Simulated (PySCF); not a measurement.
# C5H7N: a tour of settings, part 2 of 2

PySCF 2.14.0. Atoms count from 0. Earlier steps stand in the parts before.

## Step 4: Spin-spin couplings: KT3/3-21G

Job settings and geometry (Å):

```
{"job": {"kind": "j", "xc": "KT3", "basis": "3-21G", "scf": {"guess": "huckel"}}, "charge": 0, "multiplicity": 1}
C      3.232604    -0.193705    -0.197960
C      2.043887    -0.329714    -0.181440
C      0.603713    -0.449764    -0.164350
C     -0.084518     0.888821    -0.296938
N     -1.319359     1.107406    -0.313542
C     -2.272851     0.039591    -0.206581
H      4.276274    -0.091693    -0.211195
H      0.286168    -0.922270     0.773473
H      0.275463    -1.100236    -0.984242
H      0.560932     1.754917    -0.390781
H     -2.321646    -0.519538    -1.144974
H     -2.036311    -0.668105     0.595010
H     -3.248747     0.484778    -0.016705
```

Level: KT3/3-21G indirect spin-spin coupling, non-relativistic, gas phase.

The log of the run:

```text
final grid: 104640 points
cycle   1  E = -245.4820618979  dE =  3.308e+00  |g| = 4.725e+00  |ddm| = 1.117e+01
cycle   2  E = -229.1061317825  dE =  1.638e+01  |g| = 6.152e+00  |ddm| = 2.791e+01
cycle   3  E = -237.7688417241  dE = -8.663e+00  |g| = 5.118e+00  |ddm| = 3.342e+01
cycle   4  E = -251.8089127681  dE = -1.404e+01  |g| = 7.407e-01  |ddm| = 2.079e+01
cycle   5  E = -251.3441156842  dE =  4.648e-01  |g| = 1.481e+00  |ddm| = 2.503e+00
cycle   6  E = -251.9635841448  dE = -6.195e-01  |g| = 2.599e-01  |ddm| = 1.702e+00
cycle   7  E = -251.9758098418  dE = -1.223e-02  |g| = 1.699e-01  |ddm| = 4.176e-01
cycle   8  E = -251.9834060638  dE = -7.596e-03  |g| = 4.188e-02  |ddm| = 2.328e-01
cycle   9  E = -251.9838275874  dE = -4.215e-04  |g| = 1.792e-02  |ddm| = 8.463e-02
cycle  10  E = -251.9839098079  dE = -8.222e-05  |g| = 2.963e-03  |ddm| = 2.344e-02
cycle  11  E = -251.9839125668  dE = -2.759e-06  |g| = 4.517e-04  |ddm| = 5.458e-03
cycle  12  E = -251.9839126211  dE = -5.431e-08  |g| = 1.852e-04  |ddm| = 9.107e-04
cycle  13  E = -251.9839126305  dE = -9.345e-09  |g| = 2.702e-05  |ddm| = 2.538e-04
cycle  14  E = -251.9839126307  dE = -2.334e-10  |g| = 5.329e-06  |ddm| = 5.567e-05
converged SCF energy = -251.9839126307

Indirect spin-spin couplings (Hz)
  i      j    bonds     total        FC       PSO       DSO        SD
  0 C    1 C    1    120.880   116.876     3.901     0.103         -
  0 C    2 C    2      1.654     1.956    -0.163    -0.139         -
  0 C    3 C    3      3.070     3.098     0.016    -0.045         -
  0 C    4 N    4      0.214     0.157     0.016     0.028     0.012
  0 C    6 H    1    173.680   173.326    -0.239     0.593         -
  0 C    7 H    3      5.756     5.865     0.323    -0.433         -
  0 C    8 H    3      5.779     5.892     0.322    -0.435         -
  0 C    9 H    4     -0.482    -0.355    -0.085    -0.042         -
  1 C    2 C    1     45.922    46.700    -1.018     0.241         -
  1 C    3 C    2     -3.469    -3.475    -0.043     0.050         -
  1 C    4 N    3     -0.270    -0.345     0.038     0.027     0.011
  1 C    5 C    4      0.362     0.379     0.026    -0.043         -
  1 C    6 H    2     20.566    18.672     3.092    -1.199         -
  1 C    7 H    2    -10.984   -10.934     0.018    -0.068         -
  1 C    8 H    2    -10.774   -10.720     0.019    -0.073         -
  1 C    9 H    3      2.316     2.070     0.015     0.232         -
  1 C   12 H    5     -0.461    -0.328     0.119    -0.252         -
  2 C    3 C    1     21.324    21.891    -0.816     0.249         -
  2 C    4 N    2      1.864     1.387     0.495     0.017    -0.036
  2 C    5 C    3      7.710     7.705    -0.013     0.019         -
  2 C    6 H    3      3.272     3.595     0.158    -0.481         -
  2 C    7 H    1    112.313   110.300     1.029     0.983         -
  2 C    8 H    1    113.627   111.624     1.022     0.981         -
  2 C    9 H    2     10.203    10.391     0.009    -0.197         -
  2 C   10 H    4     -1.573    -1.635    -0.012     0.074         -
  2 C   11 H    4     -0.780    -0.981    -0.051     0.252         -
  2 C   12 H    4     -1.395    -1.179     0.114    -0.330         -
  3 C    4 N    1     -0.947    -4.628     5.049    -0.088    -1.279
  3 C    5 C    2     -4.976    -4.537    -0.370    -0.068         -
  3 C    6 H    4     -2.259    -2.070     0.032    -0.221         -
  3 C    7 H    2     -6.836    -6.866     0.042    -0.012         -
  3 C    8 H    2     -6.802    -6.817     0.026    -0.012         -
  3 C    9 H    1    141.643   140.639    -0.062     1.067         -
  3 C   10 H    3      7.459     7.873    -0.210    -0.204         -
  3 C   11 H    3      7.016     7.428    -0.335    -0.077         -
  3 C   12 H    3      9.518     9.995     0.132    -0.609         -
  4 N    5 C    1      5.396     5.220     0.572    -0.088    -0.308
  4 N    7 H    3     -2.025    -2.362     0.269     0.050     0.017
  4 N    8 H    3     -2.042    -2.357     0.255     0.050     0.010
  4 N    9 H    2     -9.609   -10.877     1.135     0.163    -0.030
  4 N   10 H    2      2.754     2.715     0.011     0.065    -0.038
  4 N   11 H    2      1.614     1.448     0.096     0.086    -0.016
  4 N   12 H    2     -4.079    -4.412     0.265     0.052     0.017
  5 C    7 H    4     -1.092    -1.160    -0.062     0.130         -
  5 C    8 H    4     -1.125    -1.200    -0.067     0.142         -
  5 C    9 H    3     12.268    12.802     0.070    -0.603         -
  5 C   10 H    1    101.913   100.310     0.815     0.788         -
  5 C   11 H    1     98.530    96.909     0.812     0.809         -
  5 C   12 H    1    114.146   112.722     0.686     0.739         -
  6 H    7 H    4     -5.093    -4.007     0.448    -1.534         -
  6 H    8 H    4     -5.084    -3.995     0.448    -1.537         -
  6 H    9 H    5     -0.348     0.152     0.076    -0.576         -
  6 H   10 H    7     -0.415     0.043     0.212    -0.670         -
  6 H   11 H    7     -0.487    -0.035     0.212    -0.663         -
  6 H   12 H    7     -0.624    -0.102     0.260    -0.782         -
  7 H    8 H    2    -23.037   -22.392     1.147    -1.792         -
  7 H    9 H    3      1.834     3.056     0.855    -2.077         -
  7 H   10 H    5      3.980     4.132     0.085    -0.237         -
  7 H   11 H    5      2.217     0.862    -0.995     2.350         -
  7 H   12 H    5     -0.253     0.384     0.366    -1.003         -
  8 H    9 H    3      1.792     3.012     0.854    -2.074         -
  8 H   10 H    5      3.716     2.855    -0.690     1.551         -
  8 H   11 H    5      3.159     2.796    -0.280     0.643         -
  8 H   12 H    5     -0.764    -0.005     0.463    -1.222         -
  9 H   10 H    4     -6.179    -4.919     0.569    -1.829         -
  9 H   11 H    4     -4.574    -3.256     0.592    -1.909         -
  9 H   12 H    4     -2.770    -1.461     0.599    -1.908         -
 10 H   11 H    2    -19.015   -17.791     0.959    -2.183         -
 10 H   12 H    2    -17.126   -15.712     1.037    -2.452         -
 11 H   12 H    2    -12.939   -11.494     1.002    -2.447         -
```

Wall time 22 s (1 thread, shared host).

The basis is not made for couplings: without tight functions at the nuclei these values are rough.


```csv
pair,bonds,J (Hz),Fermi contact (Hz),dihedral (°)
C0–H6,1,173.7,173.3,–
C3–H9,1,141.6,140.6,–
C0–C1,1,120.9,116.9,–
C2–H7,1,113.0,111.0,–
C5–H10,1,104.9,103.3,–
C1–C2,1,45.9,46.7,–
C2–C3,1,21.3,21.9,–
N4–C5,1,5.4,5.2,–
H7–H8,2,-23.0,-22.4,–
C1–H6,2,20.6,18.7,–
H10–H11,2,-16.4,-15.0,–
C1–H7,2,-10.9,-10.8,–
C2–H9,2,10.2,10.4,–
N4–H9,2,-9.6,-10.9,–
C3–H7,2,-6.8,-6.8,–
C3–C5,2,-5.0,-4.5,–
C1–C3,2,-3.5,-3.5,–
C5–H9,3,12.3,12.8,180
C3–H10,3,8.0,8.4,–
C2–C5,3,7.7,7.7,0
C0–H7,3,5.8,5.9,–
C2–H6,3,3.3,3.6,–
C0–C3,3,3.1,3.1,–
C1–H9,3,2.3,2.1,0
N4–H7,3,-2.0,-2.4,-58
H7–H9,3,1.8,3.0,122
H6–H7,4,-5.1,-4.0,–
H9–H10,4,-4.5,-3.2,–
C3–H6,4,-2.3,-2.1,–
C2–H10,4,-1.2,-1.3,–
C5–H7,4,-1.1,-1.2,–
```

The spin-dipole term was solved for some atoms only; pairs without it lack that part.

Quadrupole couplings from the field gradients of the same density:

```csv
atom,isotope,eQq/h (MHz),η
N4,14N,-4.458,0.17
```

Joined with the shifts from before (KT3/pcSseg-1, unscaled), the couplings predict the line list below for 500 MHz.

1H NMR δ 7.67 (qt, J = 4.5, 1.8 Hz, 1H), 3.36 (dt, J = 4.5, 2.0 Hz, 3H), 3.14 (d of quint, J = 5.1, 2.0 Hz, 2H), 1.54 (t, J = 5.1 Hz, 1H). The letters are first-order; like nuclei with unlike couplings give more lines.

## Step 5: Nuclear shieldings: KT2/IGLO-II

Settings changed since step 4:

```diff
@@ -1,2 +1,2 @@
-{"job": {"kind": "j", "xc": "KT3", "basis": "3-21G", "scf": {"guess": "huckel"}}, "charge": 0, "multiplicity": 1}
+{"job": {"kind": "nmr", "xc": "KT2", "basis": "IGLO-II", "pop": true}, "charge": 0, "multiplicity": 1}
 C      3.232604    -0.193705    -0.197960
```

Level: GIAO KT2/IGLO-II NMR shielding, non-relativistic, gas phase.

The log of the run:

```text
coarse grid: 10832 points
cycle   1  E = -253.8350500447  dE =  6.194e-01  |g| = 5.509e-01  |ddm| = 2.962e+00
cycle   2  E = -253.7210033838  dE =  1.140e-01  |g| = 8.662e-01  |ddm| = 1.420e+00
cycle   3  E = -253.8858835015  dE = -1.649e-01  |g| = 3.354e-01  |ddm| = 1.020e+00
cycle   4  E = -253.9120266303  dE = -2.614e-02  |g| = 5.686e-02  |ddm| = 2.548e-01
cycle   5  E = -253.9122961548  dE = -2.695e-04  |g| = 4.704e-02  |ddm| = 6.018e-02
cycle   6  E = -253.9128571344  dE = -5.610e-04  |g| = 7.099e-03  |ddm| = 3.171e-02
cycle   7  E = -253.9128697855  dE = -1.265e-05  |g| = 1.216e-03  |ddm| = 6.390e-03
cycle   8  E = -253.9128701114  dE = -3.260e-07  |g| = 3.585e-04  |ddm| = 1.217e-03
final grid: 104640 points
cycle   9  E = -253.8486859790  dE = -5.911e-04  |g| = 1.826e-02  |ddm| = 4.340e-02
cycle  10  E = -253.8486361136  dE =  4.987e-05  |g| = 2.105e-02  |ddm| = 3.157e-02
cycle  11  E = -253.8487385935  dE = -1.025e-04  |g| = 7.594e-03  |ddm| = 2.202e-02
cycle  12  E = -253.8487519840  dE = -1.339e-05  |g| = 2.462e-03  |ddm| = 5.810e-03
cycle  13  E = -253.8487532800  dE = -1.296e-06  |g| = 1.091e-03  |ddm| = 2.010e-03
cycle  14  E = -253.8487535504  dE = -2.704e-07  |g| = 2.674e-04  |ddm| = 9.469e-04
cycle  15  E = -253.8487535667  dE = -1.631e-08  |g| = 7.343e-05  |ddm| = 2.343e-04
cycle  16  E = -253.8487535681  dE = -1.365e-09  |g| = 1.289e-05  |ddm| = 7.175e-05
cycle  17  E = -253.8487535681  dE = -3.485e-11  |g| = 4.127e-06  |ddm| = 1.534e-05
converged SCF energy = -253.8487535681

GIAO shielding tensors (ppm)
atom      isotropic    diamagn.    paramagn.     s11        s22        s33       span
  0 C      125.530     267.007    -141.477     57.611     59.479    259.502    201.892
  1 C      114.818     268.712    -153.894     22.649     30.208    291.597    268.948
  2 C      169.388     252.608     -83.220    163.964    169.002    175.197     11.233
  3 C       36.344     255.980    -219.636    -49.980     53.850    105.162    155.141
  4 N      -80.070     321.880    -401.950   -403.692    -99.175    262.656    666.348
  5 C      152.608     252.572     -99.964    134.639    140.893    182.292     47.653
  6 H       30.671      31.683      -1.012     25.714     25.851     40.448     14.734
  7 H       28.773      30.687      -1.914     23.294     29.651     33.374     10.080
  8 H       29.096      30.250      -1.154     23.691     30.058     33.540      9.849
  9 H       24.471      31.194      -6.723     21.583     24.243     27.588      6.005
 10 H       29.114      30.614      -1.500     25.791     28.307     33.245      7.454
 11 H       29.112      31.645      -2.534     25.428     29.137     32.770      7.342
 12 H       28.084      29.630      -1.547     24.819     27.587     31.844      7.025
```

Run time: 66 s. Hardware: 1 thread, shared host.

In short: δ C3 154.6, C1 76.1, C0 65.4, C5 38.3, H9 7.65, H10 3.35 ppm (means over like atoms).

## Step 6: Ultraviolet spectrum: PBE0/6-31G

Settings changed since step 5:

```diff
@@ -1,2 +1,2 @@
-{"job": {"kind": "nmr", "xc": "KT2", "basis": "IGLO-II", "pop": true}, "charge": 0, "multiplicity": 1}
+{"job": {"kind": "uv", "xc": "PBE0", "basis": "6-31G", "nstates": 6, "ntriplets": 0, "tda": false, "scf": {"max_cycle": 51}}, "charge": 1, "multiplicity": 1}
 C      3.232604    -0.193705    -0.197960
```

With the program's defaults for keys left out, this is: PBE0/6-31G.

The log of the run:

```text
RuntimeError: Electron number 43 and spin 0 are not consistent
Note mol.spin = 2S = Nalpha - Nbeta, not 2S+1
```

It took 0.1 s on 1 thread, shared host.

**What went wrong.** Charge and multiplicity don't fit the number of electrons: an even count needs an odd multiplicity, and the reverse. Cure: mend the charge or the multiplicity.

## Step 7: Run by run: NMR shifts

Shifts (ppm) of some atoms, chosen among heavy atoms and hydrogens apart, means over like atoms, with basis size and wall time:

```csv
run,C3,C1,C5,C2,H7,H6,N4,functions,time
KT3/pcSseg-1,155.8,75.6,38.8,21.8,3.14,1.54,354.3,137,3.4 min
KT2/IGLO-II,154.6,76.1,38.3,21.5,3.19,1.45,349.1,174,66 s
```

## Step 8: Results

The summary covers parts 1 to 2.

| quantity | value |
| --- | --- |
| lowest singlet (LC-wPBE/def2-SVPD) | 4.96 eV (250 nm), f = 0.002 |
| brightest single state of those computed | state 6, 7.98 eV, f = 0.228 |
| lowest triplet | 4.11 eV |
| 13C shifts against TMS (KT3/pcSseg-1) | 155.8, 75.6, 65.3, 38.8, 21.8 ppm |
| 1H shifts against TMS (KT3/pcSseg-1, means over atoms taken as alike) | 7.67, 3.36, 3.14, 1.54 ppm |
| 15N shifts against NH3 (KT3/pcSseg-1) | 354.3 ppm |
| largest coupling of the table (KT3/3-21G) | 1J(C,H) C0–H6, 173.7 Hz |
| range of the shift of N4 | 349.1 to 354.3 ppm |
| property runs in this session | 5, of which 1 failed and 0 gave unsound results |

In words: Single values in the summary come from the first run of each kind that ended normally (LC-wPBE/def2-SVPD; KT3/pcSseg-1; KT3/3-21G), which need not be the best level. The first singlet state (HOMO→LUMO 0.91) lies at 4.96 eV and is weak; of the 12 states computed, the strongest absorption comes from state 6 at 7.98 eV. The lowest triplet lies 0.84 eV below the lowest singlet (triplets in Tamm-Dancoff, singlets in full TDDFT). At KT3/pcSseg-1: The widest tensor belongs to N4: span 679 ppm, with a paramagnetic part of -415 ppm. Of the pairs tabulated at KT3/3-21G, C0–H6 couples most strongly (173.7 Hz; Fermi contact 173.3 Hz). Couplings across rotatable bonds belong to this one conformer; where others are populated, the observed values are averages. Across the 2 runs the shift of N4 moves most, between 349.1 (KT2/IGLO-II) and 354.3 ppm (KT3/pcSseg-1). Couplings from bases without tight functions are rough.
